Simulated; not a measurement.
**Smallest direct gap on the k points sampled of rock-salt SrS at several levels of theory**

No measured value is used here.

```csv
level (code),value (eV)
LDA+SOC,2.66
BLYP,3.02
PBE+SOC,2.87
PBEsol+SOC,2.74
RPBE,3.05
r²SCAN+SOC,3.30
HSE06+SOC,3.89
r²SCAN0,4.90
Hartree–Fock,10.32
```

At these levels the smallest gap is indirect and lower: LDA+SOC 2.20, BLYP 2.56, PBE+SOC 2.41, PBEsol+SOC 2.28, RPBE 2.59, r²SCAN+SOC 2.83, HSE06+SOC 3.38, r²SCAN0 4.36, Hartree–Fock 9.63 eV. Computed values are for a static lattice. Spin–orbit coupling is included only where a level's name says +SOC; with heavier elements it mostly lowers gaps and can invert bands.  Values are at a fixed cell, not relaxed at this level and not confirmed as the measured one. Cutoffs and k meshes differ between the levels. The program's density-functional and Hartree–Fock values are scalar-relativistic unless marked +SOC, with PAW data made under PBE.

The program is an electronic-structure code.
